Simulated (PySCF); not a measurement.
Lewis adducts of Al(H)3. Gas-phase values, no solvent. One relaxed conformer stands for each flexible species; it need not be the lowest. Strings in code marks are SMILES.

Method: PBE-D3(BJ)/def2-TZVP // B3LYP-D3(BJ)/def2-SVP (PySCF). Excitations are Tamm–Dancoff values on a coarser integration grid. The basis has no diffuse functions, so Rydberg states are missing or too high.

```json
[
 {"species": "adduct with NH3 ([Al(H)3(NH3)])", "S1 excitation (TDA) (eV)": "5.00", "HOMO–LUMO gap (eV)": "[?]", "S1 oscillator strength": "0.002"},
 {"species": "adduct with H2O ([Al(H)3(H2O)])", "S1 excitation (TDA) (eV)": "4.70", "HOMO–LUMO gap (eV)": "[?]", "S1 oscillator strength": "[?]"},
 {"species": "adduct with N(CH3)3", "S1 excitation (TDA) (eV)": "[?]", "HOMO–LUMO gap (eV)": "5.67", "S1 oscillator strength": "0.011"},
 {"species": "adduct with O(CH3)2", "S1 excitation (TDA) (eV)": "5.48", "HOMO–LUMO gap (eV)": "5.39", "S1 oscillator strength": "0.003"},
 {"species": "adduct with pyridine", "S1 excitation (TDA) (eV)": "2.97", "HOMO–LUMO gap (eV)": "2.82", "S1 oscillator strength": "0.046"},
 {"species": "adduct with CH3CN ([Al(H)3(CH3CN)])", "S1 excitation (TDA) (eV)": "4.04", "HOMO–LUMO gap (eV)": "4.04", "S1 oscillator strength": "0.000"},
 {"species": "free base H2S (`S`)", "S1 excitation (TDA) (eV)": "–", "HOMO–LUMO gap (eV)": "5.69", "S1 oscillator strength": "–"},
 {"species": "free base S(CH3)2 (`CSC`)", "S1 excitation (TDA) (eV)": "[?]", "HOMO–LUMO gap (eV)": "4.98", "S1 oscillator strength": "0.000"}
]
```

Problem. Some entries are withheld; supply them.

Solution. 
- adduct with NH3 ([Al(H)3(NH3)]), HOMO–LUMO gap (eV): 4.96
- adduct with H2O ([Al(H)3(H2O)]), HOMO–LUMO gap (eV): 4.64
- adduct with H2O ([Al(H)3(H2O)]), S1 oscillator strength: 0.002
- adduct with N(CH3)3, S1 excitation (TDA) (eV): 5.74
- free base S(CH3)2 (`CSC`), S1 excitation (TDA) (eV): 5.17
